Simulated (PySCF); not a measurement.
C2H6O, charge -1, doublet, at the geometry of the source list (a state made from the parent by changing its charge; the spin is typed, not shown lowest) (in this run its highest filled SCF level lies above zero, so its values depend strongly on the basis, on diffuse functions most of all); CCSD(T)/def2-SV(P) in PySCF.

Here is a job for PySCF.
```python
from pyscf import gto, scf, cc

mol = gto.M(
    atom='''
C     1.16640000    0.05490000   -0.08030000
O    -0.03540000    0.25290000   -0.77830000
C    -1.17010000   -0.02840000   -0.00110000
H     1.26910000   -0.98730000    0.24800000
H     1.22750000    0.70680000    0.80050000
H     1.97150000    0.29950000   -0.76960000
H    -1.17600000   -1.07450000    0.33100000
H    -2.03540000    0.15660000   -0.63370000
H    -1.21760000    0.61960000    0.88340000
''',
    basis='def2-sv(p)',
    charge=-1,
    spin=1,
    verbose=4,
)

mf = scf.UHF(mol)
mf.kernel()

mycc = cc.CCSD(mf)
mycc.conv_tol = 1e-9
mycc.kernel()
et = mycc.ccsd_t()
print('E(CCSD(T)) = %.10f' % (mycc.e_tot + et))
mf.analyze()
```

**Question.** Predict the main parts of the log of this PySCF run.

**Answer.** 
```
PySCF version 2.14.0

[INPUT] verbose = 4
[INPUT] num. atoms = 9
[INPUT] num. electrons = 27
[INPUT] charge = -1
[INPUT] spin (= nelec alpha-beta = 2S) = 1
[INPUT] symmetry False subgroup None
[INPUT] Mole.unit = angstrom
[INPUT] Symbol           X                Y                Z      unit          X                Y                Z       unit  Magmom
[...]
nuclear repulsion = 84.1888614678707
number of shells = 30
number of NR pGTOs = 96
number of NR cGTOs = 54
basis = def2-sv(p)
ecp = {}

******** <class 'pyscf.scf.uhf.UHF'> ********
method = UHF
initial guess = minao
damping factor = 0
level_shift factor = 0
DIIS = <class 'pyscf.scf.diis.CDIIS'>
diis_start_cycle = 1
diis_space = 8
diis_damp = 0
SCF conv_tol = 1e-09
SCF conv_tol_grad = None
SCF max_cycles = 50
direct_scf = True
direct_scf_tol = 1e-13
number electrons alpha = 14  beta = 13
Set gradient conv threshold to 3.16228e-05
init E= -154.200622200721

cycle= 1 E= -153.707449478743  delta_E= 0.493  |g|= 0.319  |ddm|= 8.97
cycle= 2 E= -153.748523172931  delta_E= -0.0411  |g|= 0.168  |ddm|= 1.61
cycle= 3 E= -153.759601429491  delta_E= -0.0111  |g|= 0.0363  |ddm|= 0.551
cycle= 4 E= -153.760898039139  delta_E= -0.0013  |g|= 0.00781  |ddm|= 0.562
cycle= 5 E= -153.761151365591  delta_E= -0.000253  |g|= 0.00483  |ddm|= 0.282
cycle= 6 E= -153.761296677888  delta_E= -0.000145  |g|= 0.00255  |ddm|= 0.282
cycle= 7 E= -153.761344179267  delta_E= -4.75e-05  |g|= 0.000963  |ddm|= 0.211
cycle= 8 E= -153.761349250309  delta_E= -5.07e-06  |g|= 0.000372  |ddm|= 0.069
cycle= 9 E= -153.761350000303  delta_E= -7.5e-07  |g|= 0.000173  |ddm|= 0.0257
cycle= 10 E= -153.761350160185  delta_E= -1.6e-07  |g|= 6.64e-05  |ddm|= 0.0121
cycle= 11 E= -153.761350186025  delta_E= -2.58e-08  |g|= 1.72e-05  |ddm|= 0.00641
cycle= 12 E= -153.761350186877  delta_E= -8.52e-10  |g|= 9.72e-06  |ddm|= 0.000754
Extra cycle  E= -153.761350187016  delta_E= -1.39e-10  |g|= 6.72e-06  |ddm|= 0.000149
converged SCF energy = -153.761350187016  <S^2> = 0.75440419  2S+1 = 2.0043994

******** <class 'pyscf.cc.uccsd.UCCSD'> ********
CC2 = 0
CCSD nocc = (np.int64(14), np.int64(13)), nmo = (54, 54)
max_cycle = 50
direct = 0
conv_tol = 1e-09
conv_tol_normt = 1e-06
diis_space = 6
diis_start_cycle = 0
diis_start_energy_diff = 1e+09
Init t2, MP2 energy = -0.456763134032048
Init E_corr(UCCSD) = -0.456763134077154
cycle = 1  E_corr(UCCSD) = -0.474979511601593  dE = -0.0182163775  norm(t1,t2) = 0.0818244
[...]
E(UCCSD) = -154.2525600855085  E_corr = -0.4912098984924196
E(CCSD(T)) = -154.2653053012
Total Energy =                        -153.761350187016092
[...]
spin_pop of  1 O 2pz      -0.00408
spin_pop of  1 O 3px      -0.00002
spin_pop of  1 O 3py       0.00001
spin_pop of  1 O 3pz       0.00006
spin_pop of  1 O 3dxy     -0.00001
spin_pop of  1 O 3dyz     -0.00000
spin_pop of  1 O 3dz^2    -0.00000
spin_pop of  1 O 3dxz     -0.00002
spin_pop of  1 O 3dx2-y2   -0.00001
spin_pop of  2 C 1s        0.00000
spin_pop of  2 C 2s        0.07568
spin_pop of  2 C 3s        0.00901
spin_pop of  2 C 2px       0.02161
spin_pop of  2 C 2py      -0.00882
spin_pop of  2 C 2pz       0.02489
spin_pop of  2 C 3px       0.00272
spin_pop of  2 C 3py       0.00018
spin_pop of  2 C 3pz       0.00201
spin_pop of  2 C 3dxy     -0.00003
spin_pop of  2 C 3dyz     -0.00019
spin_pop of  2 C 3dz^2    -0.00003
spin_pop of  2 C 3dxz     -0.00024
spin_pop of  2 C 3dx2-y2    0.00004
spin_pop of  3 H 1s        0.06071
spin_pop of  3 H 2s        0.09666
spin_pop of  4 H 1s        0.06071
spin_pop of  4 H 2s        0.09666
spin_pop of  5 H 1s        0.03308
spin_pop of  5 H 2s        0.02981
spin_pop of  6 H 1s        0.06073
spin_pop of  6 H 2s        0.09667
spin_pop of  7 H 1s        0.03308
spin_pop of  7 H 2s        0.02982
spin_pop of  8 H 1s        0.06072
spin_pop of  8 H 2s        0.09667
 ** Mulliken Spin Density (per atom)  **
spin density of  0 C =      0.12684
spin density of  1 O =     -0.00902
spin density of  2 C =      0.12685
spin density of  3 H =      0.15737
spin density of  4 H =      0.15737
spin density of  5 H =      0.06289
spin density of  6 H =      0.15740
spin density of  7 H =      0.06290
spin density of  8 H =      0.15739
 ** Mulliken pop alpha/beta on meta-lowdin orthogonal AOs **
 ** Mulliken pop       alpha | beta **
In total            14.00000 | 13.00000
 ** Mulliken atomic charges   ( Nelec_alpha | Nelec_beta ) **
charge of  0C =     -0.05159  (     3.08921      2.96238 )
charge of  1O =     -0.48138  (     4.23618      4.24520 )
charge of  2C =     -0.05160  (     3.08922      2.96237 )
charge of  3H =     -0.09711  (     0.62724      0.46987 )
charge of  4H =     -0.09712  (     0.62725      0.46987 )
charge of  5H =     -0.01345  (     0.53817      0.47528 )
charge of  6H =     -0.09717  (     0.62728      0.46988 )
charge of  7H =     -0.01345  (     0.53818      0.47528 )
charge of  8H =     -0.09713  (     0.62726      0.46987 )

WARN: System has nonzero charge -1; the dipole moment is origin-dependent.
Location of origin: [0. 0. 0.]

Dipole moment(X, Y, Z, Debye): -0.02495,  0.18166, -0.55834
```
